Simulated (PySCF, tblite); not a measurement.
# CH6N2: protonation

Wanted: protonation for CH6N2 (`CNN`).

Programs: tblite 0.8.0 and PySCF 2.14.0, with routines of our own; each step states its level. All values are computed. Atoms count from 0.

## 1. The system as given

9 atoms, charge 0, multiplicity 1; geometry from: start built from the parent or by distance geometry.

## 2. Optimising the geometry with GFN2-xTB

What the job is given:

```
{"job": {"kind": "relax", "xc": "GFN2-xTB", "basis": "xTB"}, "charge": 0, "multiplicity": 1}
C     -1.004300     0.201700     0.045200
N      0.148900    -0.538800    -0.159400
N      1.363700     0.115300    -0.198800
H     -1.884200    -0.483600     0.146300
H     -1.053000     0.872700     0.930400
H     -1.266700     0.830400    -0.854400
H      0.172100    -1.507400     0.185800
H      1.400800     1.041600     0.294200
H      2.149800    -0.519900    -0.012400
```

Run with:

```sh
OMP_NUM_THREADS=1 python redox_run.py task.json out
```

This one command runs all jobs of the session in turn.

What it wrote:

```text
step      E/eV     max force
  0    -298.27968    3.012
  1    -298.46685    1.471
  2    -298.52133    0.896
  3    -298.60478    1.066
  4    -298.65171    1.133
  5    -298.69009    0.755
  6    -298.72377    0.416
  7    -298.74202    0.458
  8    -298.77527    0.416
  9    -298.79046    0.464
 10    -298.80024    0.257
 11    -298.80618    0.263
 12    -298.81116    0.263
 13    -298.81876    0.326
 14    -298.82933    0.316
 15    -298.84187    0.376
 16    -298.85437    0.385
 17    -298.86481    0.324
 18    -298.87410    0.291
 19    -298.88386    0.259
 20    -298.89067    0.217
 21    -298.89397    0.499
 22    -298.89904    0.239
 23    -298.90347    0.198
 24    -298.90950    0.300
 25    -298.91511    0.338
 26    -298.92187    0.256
 27    -298.92746    0.267
 28    -298.93272    0.248
 29    -298.93593    0.190
 30    -298.93861    0.189
 31    -298.94098    0.140
 32    -298.94373    0.090
 33    -298.94454    0.081
 34    -298.94506    0.056
 35    -298.94531    0.033
 36    -298.94540    0.022
 37    -298.94544    0.017
 38    -298.94545    0.008
```

Relaxation path: (not every step is listed)

| step | energy from step 0 (eV) | largest force (eV/Å) |
| --- | --- | --- |
| 0 | 0.0000 | 3.0118 |
| 1 | -0.1872 | 1.4712 |
| 2 | -0.2416 | 0.8960 |
| 3 | -0.3251 | 1.0665 |
| 4 | -0.3720 | 1.1329 |
| 5 | -0.4104 | 0.7555 |
| 6 | -0.4441 | 0.4162 |
| 7 | -0.4623 | 0.4582 |
| 8 | -0.4956 | 0.4156 |
| 10 | -0.5206 | 0.2568 |
| 12 | -0.5315 | 0.2631 |
| 14 | -0.5497 | 0.3156 |
| 16 | -0.5747 | 0.3849 |
| 18 | -0.5944 | 0.2907 |
| 20 | -0.6110 | 0.2172 |
| 22 | -0.6194 | 0.2390 |
| 24 | -0.6298 | 0.3003 |
| 26 | -0.6422 | 0.2562 |
| 28 | -0.6530 | 0.2481 |
| 30 | -0.6589 | 0.1887 |
| 32 | -0.6641 | 0.0899 |
| 33 | -0.6649 | 0.0810 |
| 34 | -0.6654 | 0.0564 |
| 35 | -0.6656 | 0.0332 |
| 36 | -0.6657 | 0.0221 |
| 37 | -0.6658 | 0.0168 |
| 38 | -0.6658 | 0.0083 |

Distances of close pairs at the start and the end, largest changes first:

| bond | before (Å) | after (Å) | change (Å) |
| --- | --- | --- | --- |
| C0–N1 | 1.386 | 1.448 | +0.063 |
| C0–H5 | 1.128 | 1.088 | -0.040 |
| N1–N2 | 1.380 | 1.420 | +0.040 |
| C0–H3 | 1.120 | 1.088 | -0.032 |
| N2–H7 | 1.050 | 1.023 | -0.027 |
| N2–H8 | 1.028 | 1.014 | -0.013 |
| C0–H4 | 1.112 | 1.100 | -0.012 |
| N1–H6 | 1.029 | 1.025 | -0.004 |

The next job starts from the end point, and lists it.

## 3. Infrared spectrum with GFN2-xTB

What the job is given:

```
{"job": {"kind": "ir", "xc": "GFN2-xTB", "basis": "xTB"}, "charge": 0, "multiplicity": 1}
C     -1.066012     0.180460    -0.030906
N      0.143534    -0.611001    -0.121085
N      1.281909     0.234136    -0.203262
H     -1.919359    -0.494585    -0.037356
H     -1.111018     0.809798     0.869879
H     -1.106396     0.825711    -0.906088
H      0.194223    -1.253460     0.675688
H      1.553264     0.627512     0.701421
H      2.056978    -0.306583    -0.571412
```

What it wrote:

```text
mode    cm-1     km/mol
  1     218.0      3.11
  2     248.2     48.43
  3     411.4     11.67
  4     851.7     62.99
  5     935.3     90.17
  6    1000.1     30.82
  7    1099.6      3.67
  8    1170.5      9.31
  9    1184.4     20.24
 10    1241.3      7.34
 11    1393.3      4.06
 12    1409.2      1.76
 13    1471.8      5.05
 14    1493.7      4.22
 15    1552.1     14.23
 16    2869.8     97.04
 17    3025.3     31.13
 18    3033.5     21.17
 19    3192.7     68.59
 20    3238.6     40.55
 21    3399.5      6.98
ZPE 205.996  H(298)-E 220.046  G(298)-E 139.146 kJ/mol  S 271.34 J/(mol K)
```

Which atoms move in the most intense modes:

| cm⁻¹ | km/mol | atoms |
| --- | --- | --- |
| 248 | 48.4 | H8 44 %, H7 42 % |
| 852 | 63.0 | H6 48 %, N1 18 %, N2 13 % |
| 935 | 90.2 | H8 21 %, N2 20 %, H7 15 %, H5 14 % |
| 1000 | 30.8 | C0 26 %, H3 16 %, H8 14 %, H7 11 % |
| 2870 | 97.0 | H4 93 % |
| 3025 | 31.1 | H3 87 % |
| 3193 | 68.6 | H6 91 % |
| 3239 | 40.5 | H7 91 % |

## 4. Optimising the geometry at PBE0-D3(BJ)/def2-SVP

Settings changed since step 3:

```diff
@@ -1,2 +1,2 @@
-{"job": {"kind": "ir", "xc": "GFN2-xTB", "basis": "xTB"}, "charge": 0, "multiplicity": 1}
+{"job": {"xc": "PBE0", "basis": "def2-SVP", "d3": "d3bj", "grid": 1, "kind": "geom"}, "charge": 0, "multiplicity": 1}
 C     -1.066012     0.180460    -0.030906
```

What it wrote:

```text
step   0  E = -150.88501543  max force = 0.014321
step   1  E = -150.88565246  max force = 0.005485
step   2  E = -150.88582031  max force = 0.001027
step   3  E = -150.88588806  max force = 0.000853
step   4  E = -150.88593281  max force = 0.001238
step   5  E = -150.88594351  max force = 0.000744
step   6  E = -150.88594827  max force = 0.000366
optimisation converged
```

Wall time 6.6 s (1 thread of Arm Neoverse V2, shared host).

Relaxation path:

| step | energy from step 0 (eV) | largest force component (eV/Å) |
| --- | --- | --- |
| 0 | 0.0000 | 0.7364 |
| 1 | -0.0173 | 0.2821 |
| 2 | -0.0219 | 0.0528 |
| 3 | -0.0237 | 0.0439 |
| 4 | -0.0250 | 0.0637 |
| 5 | -0.0253 | 0.0383 |
| 6 | -0.0254 | 0.0188 |

Close pairs (by a distance rule), those that changed most:

| bond | before (Å) | after (Å) | change (Å) |
| --- | --- | --- | --- |
| N1–N2 | 1.420 | 1.397 | -0.023 |
| C0–H3 | 1.088 | 1.102 | +0.013 |
| C0–H4 | 1.100 | 1.113 | +0.013 |
| C0–H5 | 1.088 | 1.100 | +0.012 |
| C0–N1 | 1.448 | 1.440 | -0.008 |
| N1–H6 | 1.025 | 1.021 | -0.004 |
| N2–H8 | 1.014 | 1.016 | +0.002 |
| N2–H7 | 1.023 | 1.024 | +0.001 |

The next job starts from the end point, and lists it.

| at the end point | value |
| --- | --- |
| point group (found at 0.08 Å tolerance) | C1 |
| rotational constants (GHz, main isotopes) | 40.035, 9.633, 8.616 |
| dipole moment (D) | 1.92 |

## 5. Harmonic vibrations (CH6N2): PBE0-D3(BJ)/def2-SVP

What the job is given:

```
{"job": {"xc": "PBE0", "basis": "def2-SVP", "d3": "d3bj", "grid": 2, "kind": "hessian"}, "charge": 0, "multiplicity": 1}
C     -1.038236     0.226734    -0.149031
N      0.166884    -0.560887    -0.170299
N      1.305885     0.220957     0.040208
H     -1.903852    -0.430462    -0.328543
H     -1.217406     0.774221     0.802764
H     -0.999488     0.974721    -0.954995
H      0.090815    -1.333476     0.492908
H      1.514781     0.369676     1.031418
H      2.110425    -0.229245    -0.387766
```

What it wrote:

```text
coarse grid: 6936 points
cycle   1  E = -150.8491643577  dE =  1.659e-01  |g| = 3.144e-01  |ddm| = 2.782e+00
cycle   2  E = -150.8507497008  dE = -1.585e-03  |g| = 3.161e-01  |ddm| = 6.202e-01
cycle   3  E = -150.8737164848  dE = -2.297e-02  |g| = 4.184e-02  |ddm| = 3.147e-01
cycle   4  E = -150.8740588220  dE = -3.423e-04  |g| = 9.433e-03  |ddm| = 4.388e-02
cycle   5  E = -150.8740756370  dE = -1.682e-05  |g| = 3.802e-03  |ddm| = 1.089e-02
cycle   6  E = -150.8740790356  dE = -3.399e-06  |g| = 4.208e-04  |ddm| = 3.396e-03
final grid: 65424 points
cycle   7  E = -150.8859662011  dE = -1.154e-05  |g| = 6.795e-03  |ddm| = 1.455e-02
cycle   8  E = -150.8859623323  dE =  3.869e-06  |g| = 8.002e-03  |ddm| = 1.349e-02
cycle   9  E = -150.8859773146  dE = -1.498e-05  |g| = 3.557e-04  |ddm| = 7.270e-03
cycle  10  E = -150.8859773404  dE = -2.579e-08  |g| = 1.113e-04  |ddm| = 3.519e-04
cycle  11  E = -150.8859773431  dE = -2.763e-09  |g| = 1.693e-05  |ddm| = 1.003e-04
cycle  12  E = -150.8859773432  dE = -7.020e-11  |g| = 3.402e-06  |ddm| = 2.597e-05
converged SCF energy = -150.8859773432

mode    cm-1
  1     257.4
  2     301.0
  3     458.1
  4     780.8
  5     895.8
  6    1000.9
  7    1143.1
  8    1200.5
  9    1241.5
 10    1333.3
 11    1421.5
 12    1460.8
 13    1480.6
 14    1520.5
 15    1662.5
 16    2959.3
 17    3095.6
 18    3155.7
 19    3450.4
 20    3485.2
 21    3605.1
ZPE 214.787  H(298)-E 228.416  G(298)-E 148.488 kJ/mol  S 268.08 J/(mol K)
```

It took 30 s on 1 thread of Arm Neoverse V2, shared host; peak memory 1.1 GiB.

Zero-point energy 214.79 kJ/mol (xTB gave 206.00).

## 6. Single point (CH6N2): wB97X-D3(BJ)/def2-TZVP

Geometry: PBE0-D3(BJ)/def2-SVP.

Settings changed since step 5:

```diff
@@ -1,2 +1,2 @@
-{"job": {"xc": "PBE0", "basis": "def2-SVP", "d3": "d3bj", "grid": 2, "kind": "hessian"}, "charge": 0, "multiplicity": 1}
+{"job": {"kind": "sp", "xc": "wB97X", "basis": "def2-TZVP", "d3": "d3bj", "grid": 2}, "charge": 0, "multiplicity": 1}
 C     -1.038236     0.226734    -0.149031
```

What it wrote:

```text
coarse grid: 6936 points
cycle   1  E = -151.2877930888  dE =  2.128e-01  |g| = 2.840e-01  |ddm| = 1.951e+00
cycle   2  E = -151.3041434530  dE = -1.635e-02  |g| = 1.470e-01  |ddm| = 3.800e-01
cycle   3  E = -151.3079352661  dE = -3.792e-03  |g| = 4.318e-02  |ddm| = 1.059e-01
cycle   4  E = -151.3083242422  dE = -3.890e-04  |g| = 1.007e-02  |ddm| = 3.693e-02
cycle   5  E = -151.3083548634  dE = -3.062e-05  |g| = 2.043e-03  |ddm| = 1.611e-02
cycle   6  E = -151.3083567506  dE = -1.887e-06  |g| = 7.556e-04  |ddm| = 4.800e-03
final grid: 65424 points
cycle   7  E = -151.2958984676  dE = -2.850e-05  |g| = 2.675e-03  |ddm| = 1.728e-02
cycle   8  E = -151.2958995144  dE = -1.047e-06  |g| = 1.931e-03  |ddm| = 3.285e-03
cycle   9  E = -151.2959002932  dE = -7.789e-07  |g| = 2.435e-04  |ddm| = 1.245e-03
cycle  10  E = -151.2959003202  dE = -2.699e-08  |g| = 1.233e-04  |ddm| = 4.844e-04
cycle  11  E = -151.2959003251  dE = -4.921e-09  |g| = 3.334e-05  |ddm| = 1.788e-04
converged SCF energy = -151.2959003251
```

Run time: 2 s. Hardware: 1 thread of Arm Neoverse V2, shared host; peak memory 0.54 GiB.

## 7. Relaxing the molecule with GFN2-xTB

This step treats CH7N2+, `C[NH2+]N`.

What the job is given:

```
{"job": {"kind": "relax", "xc": "GFN2-xTB", "basis": "xTB"}, "charge": 1, "multiplicity": 1}
C     -1.022000     0.220600    -0.154300
N      0.156200    -0.552200    -0.193300
N      1.323300     0.213300     0.043400
H     -1.906300    -0.415800    -0.349100
H     -1.220600     0.770400     0.814100
H     -1.010500     0.973000    -0.963800
H      0.091200    -1.327600     0.481900
H      1.526200     0.378700     1.036400
H      2.119400    -0.236100    -0.389000
H      0.158000    -1.003200    -1.107500
```

What it wrote:

```text
step      E/eV     max force
  0    -300.76783    3.361
  1    -300.90158    0.785
  2    -300.92105    0.371
  3    -300.94054    0.276
  4    -300.94856    0.224
  5    -300.95376    0.175
  6    -300.95682    0.172
  7    -300.95962    0.181
  8    -300.96230    0.139
  9    -300.96456    0.125
 10    -300.96621    0.120
 11    -300.96767    0.105
 12    -300.96910    0.116
 13    -300.97057    0.116
 14    -300.97202    0.116
 15    -300.97340    0.120
 16    -300.97480    0.128
 17    -300.97640    0.122
 18    -300.97808    0.139
 19    -300.97946    0.134
 20    -300.98048    0.096
 21    -300.98136    0.091
 22    -300.98230    0.086
 23    -300.98352    0.115
 24    -300.98486    0.114
 25    -300.98613    0.090
 26    -300.98728    0.092
 27    -300.98842    0.099
 28    -300.98959    0.119
 29    -300.99041    0.098
 30    -300.99056    0.165
 31    -300.99131    0.065
 32    -300.99158    0.044
 33    -300.99183    0.042
 34    -300.99193    0.031
 35    -300.99200    0.019
 36    -300.99205    0.020
 37    -300.99210    0.022
 38    -300.99213    0.018
 39    -300.99216    0.013
 40    -300.99217    0.012
 41    -300.99219    0.010
 42    -300.99220    0.010
 43    -300.99221    0.013
 44    -300.99224    0.018
 45    -300.99227    0.020
 46    -300.99230    0.017
 47    -300.99233    0.016
 48    -300.99237    0.017
 49    -300.99242    0.024
 50    -300.99247    0.024
 51    -300.99251    0.013
 52    -300.99253    0.009
```

Relaxation path: (not every step is listed)

| step | energy from step 0 (eV) | largest force (eV/Å) |
| --- | --- | --- |
| 0 | 0.0000 | 3.3608 |
| 1 | -0.1338 | 0.7852 |
| 2 | -0.1532 | 0.3710 |
| 3 | -0.1727 | 0.2764 |
| 4 | -0.1807 | 0.2239 |
| 5 | -0.1859 | 0.1753 |
| 6 | -0.1890 | 0.1723 |
| 7 | -0.1918 | 0.1809 |
| 8 | -0.1945 | 0.1392 |
| 11 | -0.1998 | 0.1055 |
| 14 | -0.2042 | 0.1155 |
| 17 | -0.2086 | 0.1223 |
| 20 | -0.2126 | 0.0961 |
| 23 | -0.2157 | 0.1154 |
| 26 | -0.2194 | 0.0923 |
| 29 | -0.2226 | 0.0979 |
| 32 | -0.2237 | 0.0437 |
| 35 | -0.2242 | 0.0192 |
| 38 | -0.2243 | 0.0185 |
| 41 | -0.2244 | 0.0103 |
| 44 | -0.2244 | 0.0185 |
| 47 | -0.2245 | 0.0156 |
| 48 | -0.2245 | 0.0173 |
| 49 | -0.2246 | 0.0235 |
| 50 | -0.2246 | 0.0241 |
| 51 | -0.2247 | 0.0133 |
| 52 | -0.2247 | 0.0088 |

Close pairs (by a distance rule), those that changed most:

| bond | before (Å) | after (Å) | change (Å) |
| --- | --- | --- | --- |
| C0–N1 | 1.410 | 1.481 | +0.072 |
| C0–H4 | 1.131 | 1.089 | -0.042 |
| C0–H3 | 1.107 | 1.088 | -0.019 |
| C0–H5 | 1.105 | 1.089 | -0.017 |
| N1–H9 | 1.019 | 1.033 | +0.014 |
| N2–H7 | 1.027 | 1.016 | -0.011 |
| N1–H6 | 1.030 | 1.041 | +0.010 |
| N1–N2 | 1.416 | 1.422 | +0.007 |

The next job starts from the end point, and lists it.

## 8. Infrared spectrum with GFN2-xTB

What the job is given:

```
{"job": {"kind": "ir", "xc": "GFN2-xTB", "basis": "xTB"}, "charge": 1, "multiplicity": 1}
C     -1.050437     0.232862    -0.128156
N      0.161193    -0.615202    -0.211377
N      1.329966     0.181587    -0.064007
H     -1.937553    -0.350852    -0.363287
H     -1.148112     0.644158     0.875227
H     -0.956273     1.053718    -0.837072
H      0.072691    -1.396396     0.470313
H      1.357432     0.648861     0.838078
H      2.185740    -0.346080    -0.204550
H      0.200316    -1.031646    -1.156359
```

What it wrote:

```text
mode    cm-1     km/mol
  1     219.0     14.16
  2     272.5     45.34
  3     392.7      4.65
  4     846.9     87.36
  5     888.9    138.10
  6     939.4     24.75
  7    1010.0     14.06
  8    1097.6     14.41
  9    1122.9     13.41
 10    1210.8      4.54
 11    1245.1      1.27
 12    1322.6     51.58
 13    1396.6     18.18
 14    1428.5     26.83
 15    1444.4     52.73
 16    1454.2     46.15
 17    1501.8     56.02
 18    2992.3     14.65
 19    3058.5      0.46
 20    3064.6      2.04
 21    3066.6      5.03
 22    3138.5     52.84
 23    3375.2     15.35
 24    3410.5     24.26
ZPE 238.655  H(298)-E 252.844  G(298)-E 171.482 kJ/mol  S 272.89 J/(mol K)
```

The strongest bands and the atoms that carry them (share of the mass-weighted mode):

| cm⁻¹ | km/mol | atoms |
| --- | --- | --- |
| 272 | 45.3 | H8 44 %, H7 33 % |
| 847 | 87.4 | H9 31 %, H6 28 %, H4 10 %, H5 10 % |
| 889 | 138.1 | N2 26 %, H7 25 %, H8 24 % |
| 1323 | 51.6 | H9 37 %, H6 26 %, N1 17 % |
| 1444 | 52.7 | H5 46 %, H4 39 % |
| 1454 | 46.1 | H6 45 %, H9 43 % |
| 1502 | 56.0 | H7 46 %, H8 43 % |
| 3138 | 52.8 | H9 93 % |

## 9. Relaxing the molecule at PBE0-D3(BJ)/def2-SVP

This step treats CH₇N₂+, `C[NH2+]N`.

Settings changed since step 8:

```diff
@@ -1,2 +1,2 @@
-{"job": {"kind": "ir", "xc": "GFN2-xTB", "basis": "xTB"}, "charge": 1, "multiplicity": 1}
+{"job": {"xc": "PBE0", "basis": "def2-SVP", "d3": "d3bj", "grid": 1, "kind": "geom"}, "charge": 1, "multiplicity": 1}
 C     -1.050437     0.232862    -0.128156
```

What it wrote:

```text
step   0  E = -151.24574434  max force = 0.007736
step   1  E = -151.24662784  max force = 0.005119
step   2  E = -151.24679133  max force = 0.000971
step   3  E = -151.24687931  max force = 0.001484
step   4  E = -151.24697807  max force = 0.002450
step   5  E = -151.24702363  max force = 0.001630
step   6  E = -151.24703319  max force = 0.000408
optimisation converged
```

Wall time 7.9 s (1 thread of Arm Neoverse V2, shared host).

The steps of the relaxation:

| step | energy from step 0 (eV) | largest force component (eV/Å) |
| --- | --- | --- |
| 0 | 0.0000 | 0.3978 |
| 1 | -0.0240 | 0.2632 |
| 2 | -0.0285 | 0.0499 |
| 3 | -0.0309 | 0.0763 |
| 4 | -0.0336 | 0.1260 |
| 5 | -0.0348 | 0.0838 |
| 6 | -0.0351 | 0.0210 |

Distances of close pairs at the start and the end, largest changes first:

| bond | before (Å) | after (Å) | change (Å) |
| --- | --- | --- | --- |
| C0–H3 | 1.088 | 1.097 | +0.010 |
| C0–H4 | 1.089 | 1.097 | +0.009 |
| C0–H5 | 1.089 | 1.096 | +0.008 |
| C0–N1 | 1.481 | 1.488 | +0.006 |
| N1–H6 | 1.041 | 1.035 | -0.006 |
| N2–H8 | 1.015 | 1.021 | +0.006 |
| N1–N2 | 1.422 | 1.417 | -0.005 |
| N2–H7 | 1.016 | 1.021 | +0.005 |

The next job starts from the end point, and lists it.

| at the end point | value |
| --- | --- |
| point group (found at 0.08 Å tolerance) | C1 |
| rotational constants (GHz, main isotopes) | 33.569, 9.353, 8.174 |

## 10. Harmonic vibrations (CH7N2+, C[NH2+]N): PBE0-D3(BJ)/def2-SVP

What the job is given:

```
{"job": {"xc": "PBE0", "basis": "def2-SVP", "d3": "d3bj", "grid": 2, "kind": "hessian"}, "charge": 1, "multiplicity": 1}
C     -1.019208     0.333213    -0.234917
N      0.167694    -0.562102    -0.286482
N      1.333418     0.087677     0.190564
H     -1.871406    -0.186632    -0.690676
H     -1.237699     0.564445     0.815337
H     -0.771854     1.249308    -0.783827
H     -0.054642    -1.451499     0.193266
H      1.195778     0.336839     1.170975
H      2.131785    -0.543779     0.115105
H      0.342136    -0.807931    -1.271018
```

What it wrote:

```text
coarse grid: 7552 points
cycle   1  E = -151.1987899866  dE =  4.683e-01  |g| = 4.006e-01  |ddm| = 2.801e+00
cycle   2  E = -151.1878147547  dE =  1.098e-02  |g| = 4.944e-01  |ddm| = 7.107e-01
cycle   3  E = -151.2364776369  dE = -4.866e-02  |g| = 4.314e-02  |ddm| = 3.388e-01
cycle   4  E = -151.2368388376  dE = -3.612e-04  |g| = 8.482e-03  |ddm| = 4.167e-02
cycle   5  E = -151.2368515768  dE = -1.274e-05  |g| = 3.830e-03  |ddm| = 9.849e-03
cycle   6  E = -151.2368549512  dE = -3.374e-06  |g| = 4.885e-04  |ddm| = 3.289e-03
final grid: 70800 points
cycle   7  E = -151.2470636856  dE = -1.979e-05  |g| = 6.482e-03  |ddm| = 1.546e-02
cycle   8  E = -151.2470620968  dE =  1.589e-06  |g| = 7.102e-03  |ddm| = 1.055e-02
cycle   9  E = -151.2470736802  dE = -1.158e-05  |g| = 4.398e-04  |ddm| = 5.466e-03
cycle  10  E = -151.2470737177  dE = -3.749e-08  |g| = 1.410e-04  |ddm| = 3.987e-04
cycle  11  E = -151.2470737218  dE = -4.053e-09  |g| = 2.794e-05  |ddm| = 1.094e-04
cycle  12  E = -151.2470737219  dE = -1.367e-10  |g| = 1.248e-05  |ddm| = 2.748e-05
cycle  13  E = -151.2470737220  dE = -3.465e-11  |g| = 1.342e-06  |ddm| = 1.069e-05
converged SCF energy = -151.2470737220

mode    cm-1
  1     247.9
  2     294.8
  3     437.1
  4     859.1
  5     899.8
  6     940.2
  7    1094.6
  8    1169.6
  9    1200.0
 10    1339.4
 11    1404.0
 12    1433.3
 13    1467.0
 14    1476.7
 15    1491.9
 16    1645.5
 17    1663.5
 18    3097.6
 19    3222.2
 20    3236.3
 21    3362.1
 22    3464.7
 23    3525.1
 24    3628.8
ZPE 254.810  H(298)-E 268.560  G(298)-E 188.009 kJ/mol  S 270.17 J/(mol K)
```

Wall time 41 s (1 thread of Arm Neoverse V2, shared host); peak memory 1.2 GiB.

Zero-point energy 254.81 kJ/mol (xTB gave 238.66).

## 11. Single point (CH₇N₂+, C[NH2+]N): wB97X-D3(BJ)/def2-TZVP

Geometry: PBE0-D3(BJ)/def2-SVP.

Settings changed since step 10:

```diff
@@ -1,2 +1,2 @@
-{"job": {"xc": "PBE0", "basis": "def2-SVP", "d3": "d3bj", "grid": 2, "kind": "hessian"}, "charge": 1, "multiplicity": 1}
+{"job": {"kind": "sp", "xc": "wB97X", "basis": "def2-TZVP", "d3": "d3bj", "grid": 2}, "charge": 1, "multiplicity": 1}
 C     -1.019208     0.333213    -0.234917
```

What it wrote:

```text
coarse grid: 7552 points
cycle   1  E = -151.6075271435  dE =  5.867e-01  |g| = 4.951e-01  |ddm| = 1.943e+00
cycle   2  E = -151.6345425677  dE = -2.702e-02  |g| = 4.447e-01  |ddm| = 5.214e-01
cycle   3  E = -151.6696310049  dE = -3.509e-02  |g| = 4.250e-02  |ddm| = 1.911e-01
cycle   4  E = -151.6699858009  dE = -3.548e-04  |g| = 1.283e-02  |ddm| = 4.446e-02
cycle   5  E = -151.6700206082  dE = -3.481e-05  |g| = 4.550e-03  |ddm| = 1.372e-02
cycle   6  E = -151.6700252628  dE = -4.655e-06  |g| = 1.009e-03  |ddm| = 4.696e-03
final grid: 70800 points
cycle   7  E = -151.6559293054  dE = -3.574e-05  |g| = 2.431e-03  |ddm| = 1.753e-02
cycle   8  E = -151.6559303568  dE = -1.051e-06  |g| = 1.375e-03  |ddm| = 2.349e-03
cycle   9  E = -151.6559307525  dE = -3.956e-07  |g| = 2.527e-04  |ddm| = 8.216e-04
cycle  10  E = -151.6559307752  dE = -2.272e-08  |g| = 8.986e-05  |ddm| = 2.890e-04
cycle  11  E = -151.6559307778  dE = -2.598e-09  |g| = 3.416e-05  |ddm| = 1.001e-04
converged SCF energy = -151.6559307778
```

Wall time 2.4 s (1 thread of Arm Neoverse V2, shared host); peak memory 0.55 GiB.

(Continued in part 2 of 3.)
